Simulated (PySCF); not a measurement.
# Magnetic susceptibility: SMILES OCC1=CC1, C₄H₆O

Cartesian coordinates in Å; atom numbers follow the order of the lines, from 1:
```xyz
11

O     2.078    0.847   -0.053
C     1.269   -0.305   -0.099
C    -0.144   -0.016   -0.378
C    -1.125    0.815   -0.574
C    -1.496   -0.641   -0.565
H     1.646    1.508    0.501
H     1.686   -0.937   -0.891
H     1.336   -0.867    0.850
H    -1.501    1.800   -0.690
H    -1.728   -1.145   -1.496
H    -2.016   -1.057    0.292
```

Method: GIAO B3LYP/aug-pcSseg-1 magnetisability, rotational g tensor and spin-rotation constants, non-relativistic, gas phase in PySCF. Geometry: GFN2-xTB.

**Question.** What are the magnetisability and the molar susceptibility?

**Answer.** Isotropic -756 × 10⁻³⁰ J/T², or -45.5 × 10⁻⁶ cm³/mol; principal values -915, -771, -582 × 10⁻³⁰ J/T², anisotropy 289 × 10⁻³⁰ J/T² (root of half the summed squared differences of the principal values). The susceptibility is in cgs units.

**Question.** Split it along the inertial axes a, b, c into diamagnetic and paramagnetic parts about the centre of mass, with the quadrupole moment.

**Answer.** 
```tsv
axis	χ (10⁻⁶ cm³/mol)	diamagnetic (10⁻⁶ cm³/mol)	paramagnetic (10⁻⁶ cm³/mol)	summed x² of all electrons (Å²)	quadrupole Θ (D Å)
a	-41.6	-148.3	106.7	92.8	-6.64
b	-39.9	-436.1	396.2	25.0	+5.44
c	-55.1	-499.9	444.8	10.0	+1.20
```
Anisotropies 2χaa − χbb − χcc = +11.8 and 2χbb − χaa − χcc = +16.9 × 10⁻⁶ cm³/mol. Θ is traceless in Buckingham's convention.

**Question.** And the rotational g tensor?

**Answer.** 
| axis | rotational constant (GHz) | g | nuclear part | electronic part |
| --- | --- | --- | --- | --- |
| a | 15.4967 | -0.0712 | 0.7053 | -0.7765 |
| b | 3.2317 | -0.0283 | 0.5733 | -0.6016 |
| c | 2.7814 | -0.0012 | 0.5800 | -0.5812 |

Asymmetric top; isotopes 12C, 1H, 16O; no vibrational averaging.

Run time: the PySCF run behind this (11 atoms in its input) took 31 s on one thread of Arm Neoverse N1, with a peak memory of 0.8 GiB. The host was shared with other jobs, which can slow a run.
